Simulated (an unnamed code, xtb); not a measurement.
C4H8Cl: 9 structures ranked

9 gas-phase structures of C4H8Cl, found in a search over its isomers (lower ones may exist). Each was relaxed with GFN2-xTB; where two conformers were screened, the lower at r2SCAN-D4/def2-SVP//GFN2-xTB is listed:

A. `CC(C)[CH]Cl`, a doublet
B. `C[CH]CCCl`, a doublet
C. `CCC[CH]Cl`, a doublet
D. `CC[CH]CCl`, a doublet
E. `C[C](C)CCl`, a doublet
F. `C[CH][C@H](C)Cl`, a doublet
G. `CC[C](C)Cl`, a doublet
H. `[CH2][C@H](Cl)CC`, a doublet
I. `[CH2]C(C)(C)Cl`, a doublet

Problem. Make a reasoned guess at their ranking by r2SCAN-D4/def2-SVP//GFN2-xTB single-point energy.

Solution. Calculated order at r2SCAN-D4/def2-SVP//GFN2-xTB: G (0.0), E (0.3), F (2.1), I (4.0), A (4.8), C (5.7), D (6.1), H (7.0), B (7.2) kcal/mol. Less than 1 kcal/mol parts G and E; I and A; A and C; C and D; D and H; H and B, so the order within those pairs means little.

Energies above the lowest of each column, in kcal/mol; the last columns are at r2SCAN-D4/def2-SVP geometries and were run for some of them only (a dash: not run or not comparable):

| structure | GFN2-xTB | HF/STO-3G | r2SCAN-D4/def2-SVP//GFN2-xTB | r2SCAN-D4/def2-SVP | CCSD(T)/def2-SVP + ΔMP2/def2-TZVPP |
| --- | --- | --- | --- | --- | --- |
| G | 0.0 | 0.0 | 0.0 | 0.2 | 0.0 |
| E | 0.8 | 4.9 | 0.3 | 0.0 | 0.1 |
| F | 3.9 | 6.6 | 2.1 | 1.9 | 1.7 |
| I | 6.6 | 9.1 | 4.0 | 3.9 | – |
| A | 5.0 | 5.8 | 4.8 | – | – |
| C | 5.9 | 5.9 | 5.7 | – | – |
| D | 7.1 | 7.8 | 6.1 | – | – |
| H | 10.5 | 9.3 | 7.0 | – | – |
| B | 11.0 | 5.0 | 7.2 | – | – |

Every level run on G puts it lowest or level with the lowest. Flexible structures stand in one conformer each, not always the lowest. Frequencies (r2SCAN-D4/def2-SVP) were run for E, F, G alone. Open shells are spin-unrestricted. ΔMP2 is the change of the MP2 energy from the smaller to the larger basis.

Over these structures GFN2-xTB departs from r2SCAN-D4/def2-SVP//GFN2-xTB by 1.3 kcal/mol on average once a common shift is removed. The r2SCAN-D4/def2-SVP//GFN2-xTB energy: about 9.7 s on a shared host (unnamed code, xtb 6.7.1).

Hardware used for the timed runs behind this: 2 threads of Intel Xeon at 2.5 GHz (Skylake/Cascade Lake). The machines were shared, and the unnamed code was a development build.
